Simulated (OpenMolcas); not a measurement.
**One shape, several levels: CH3 (methyl radical)**

We compute a comparison of 3 runs (UPBE0/STO-3G, USVWN5/STO-3G, ROCCSD(T)/STO-3G) of CH3 (methyl radical). 

The calculation is run with OpenMolcas 26.06.

## Step 1: The molecule

The species is CH3 (4 atoms), meant as a doublet with charge 0. SMILES: `[CH3]`. The C1–H4 distance was set to 1.620 Å, away from the relaxed value. At this shape a bond of the SMILES string is far longer than usual.

Bond lengths: C1–H2 1.080 Å, C1–H3 1.080 Å. Angles: H2–C1–H3 120.0°. A long bond or contact: C1–H4 1.620 Å.

## Step 2: A single-point energy at UPBE0/STO-3G (run 1)

File input.xyz:

```xyz
4

C     -0.395976     0.367128    -0.005700
H     -0.304776     1.269028     0.581500
H     -1.279176     0.199528    -0.604400
H      0.792000    -0.734300     0.011400
```

File run.input:

```
>>> EXPORT MOLCAS_PRINT=2

&GATEWAY
  BasLib=$CurrDir
  Coord=input.xyz
  Basis=STO-3G
  Group=NoSym

&SEWARD
  GridInput
  Grid=UltraFine
  End of Grid

&SCF
  UHF
  Spin=2
  KSDFT=PBE0
  Thresholds=1e-10 1e-07 1e-07 1e-05
  PrOrbitals=1 1
```

The basis set STO-3G is read from a file made from the Basis Set Exchange's data (not shown).

Run with:

```
$ export MOLCAS_MEM=1860
$ pymolcas run.input > run.log
```

The program printed:

```text
--- Start Module: gateway ---
[...]
--- Stop Module: gateway /rc=_RC_ALL_IS_WELL_ ---
--- Start Module: seward ---
[...]
      Basis functions            8
--- Stop Module: seward /rc=_RC_ALL_IS_WELL_ ---
--- Start Module: scf ---
[...]
       Convergence after  11 Iterations
[...]
::    Total KS-DFT energy                             -39.1879957846
[...]
      Total spin, S                                     0.5127833043
[...]
      Total electronic charge=    9.000000
      Total            charge=   -0.000000
[...]
      Dipole Moment (debye):
      Origin of the operator (angstrom)=   -0.3694    0.3425   -0.0053
                   X= -1.0077E-01               Y=  9.3458E-02               Z= -1.4894E-03           Total=  1.3744E-01
      Quadrupole Moment (debye*angstrom):
[...]
--- Stop Module: scf /rc=_RC_ALL_IS_WELL_ ---
[...]
```

Run time: 4.2 s. Hardware: 1 thread of Arm Neoverse V1, shared host; peak memory 0.37 GiB.

## Step 3: A single-point energy at USVWN5/STO-3G (run 2)

input.xyz is that of step 2.

File run.inp:

```
&gateway
baslib
$CurrDir
coord
input.xyz
basis
STO-3G
group
NoSym
&seward
gridinput
Grid=UltraFine
End of Grid
&scf
uhf
spin
2
ksdft
SVWN5
thresholds
1e-10 1e-07 1e-07 1e-05
prorbitals
1 1
```

The basis set STO-3G is read from a file made from the Basis Set Exchange's data (not shown).

Run with:

```
$ export MOLCAS_MEM=1860
$ pymolcas run.inp > run.log
```

The program printed:

```text
--- Start Module: gateway ---
[...]
--- Stop Module: gateway /rc=_RC_ALL_IS_WELL_ ---
--- Start Module: seward ---
[...]
      Basis functions            8
--- Stop Module: seward /rc=_RC_ALL_IS_WELL_ ---
--- Start Module: scf ---
[...]
       Convergence after  10 Iterations
[...]
::    Total KS-DFT energy                             -38.8273957557
[...]
      Total spin, S                                     0.5059241349
[...]
      Total electronic charge=    9.000000
      Total            charge=   -0.000000
[...]
      Dipole Moment (debye):
      Origin of the operator (angstrom)=   -0.3694    0.3425   -0.0053
                   X= -7.7800E-02               Y=  7.2161E-02               Z= -1.1673E-03           Total=  1.0612E-01
      Quadrupole Moment (debye*angstrom):
[...]
--- Stop Module: scf /rc=_RC_ALL_IS_WELL_ ---
[...]
```

Run time: 3.6 s. Hardware: 1 thread of Arm Neoverse V1, shared host; peak memory 0.37 GiB.

## Step 4: A single-point energy at ROCCSD(T)/STO-3G (run 3)

input.xyz is that of step 3.

File run.input:

```
>>> EXPORT MOLCAS_PRINT=2

&gateway
  baslib=$CurrDir
  coord=input.xyz
  basis=STO-3G
  group=NoSym

&seward

&scf
  uhf
  spin=2
  thresholds=1e-10 1e-07 1e-07 1e-05
  prorbitals=1 1

&rasscf
  fileorb=$Project.UnaOrb
  spin=2
  nactel=1 0 0
  inactive=4
  ras2=1
  outorbitals=Canonical
  orblisting=Nothing

&motra
  jobiph
  frozen=1

&ccsdt
  cct
  triples=3
  iterations=80
  accuracy=1e-08
  extrapolation=5 4
```

The basis set STO-3G is read from a file made from the Basis Set Exchange's data (not shown).

Run with:

```
$ export MOLCAS_MEM=1860
$ pymolcas run.input > run.log
```

The program printed:

```text
--- Start Module: gateway ---
[...]
--- Stop Module: gateway /rc=_RC_ALL_IS_WELL_ ---
[...]
      Basis functions            8
[...]
       Convergence after  25 Iterations
[...]
::    Total SCF energy                                -38.9639336089
[...]
      Total spin, S                                     0.6496267531
[...]
      Number of active orbitals                  1
[...]
      Spin quantum number                      0.5
[...]
      Active orbitals                            1
[...]
      Number of CSFs                             1
[...]
      Number of root(s) required                 1
[...]
      Convergence after  7 iterations
[...]
      printout of CI-coefficients larger than  0.05 for root  1
      energy=     -38.945556
      conf/sym  1     Coeff  Weight
             1  u   1.00000 1.00000
      Natural orbitals and occupation numbers for root  1
      sym 1:   1.000000
      ************************************************************************************************************************
      *                                                    Final results                                                     *
[...]
::    RASSCF root number  1 Total energy:    -38.94555555
[...]
      Total electronic charge=    9.000000
      Total            charge=   -0.000000
[...]
      Dipole Moment (debye):
      Origin of the operator (angstrom)=   -0.3694    0.3425   -0.0053
                   X= -1.2208E-01               Y=  1.1323E-01               Z= -1.7893E-03           Total=  1.6652E-01
      Quadrupole Moment (debye*angstrom):
[...]
--- Start Module: motra ---
[...]
      *** WARNING: Default frozen orbitals is overwritten by user input.
      *** Default values:   1
[...]
--- Stop Module: motra /rc=_RC_ALL_IS_WELL_ ---
--- Start Module: ccsdt ---
[...]
      Convergence after                    19  Iterations
      Total energy (diff) :     -39.04369264      -0.00000000
[...]
 METHOD                       : CCSD+T(CCSD)+<T3(1)WT1>+<T3(1)UT2> = CCSD(T)
[...]
       CCSD     =       -39.0436926428861
[...]
--- Stop Module: ccsdt /rc=_RC_ALL_IS_WELL_ ---
[...]
```

It took 2.7 s on 1 thread of Arm Neoverse V1, shared host; peak memory 0.37 GiB.

## Step 5: Overview of the runs

```csv
run,level,integration grid,frozen core orbitals,energy (Eh),dipole moment (D),HOMO energy (eV),LUMO energy (eV),wall time
1,UPBE0/STO-3G,UltraFine,–,-39.187996,0.14,-4.64,2.73,4.2 s
2,USVWN5/STO-3G,UltraFine,–,-38.827396,0.11,-2.40,0.46,3.6 s
3,ROCCSD(T)/STO-3G,–,1,-39.044128,–,–,–,2.7 s
```

## Step 6: Summary of results

```
             quantity         value
  run 3: total energy  -39.04413 Eh
run 3: (T) correction     -0.44 mEh
```

Totals of different functionals can't be ranked against each other. In runs 1, 2, 3 the basis is minimal, so the values are rough. All runs together took 11 s, the longest 4.2 s.
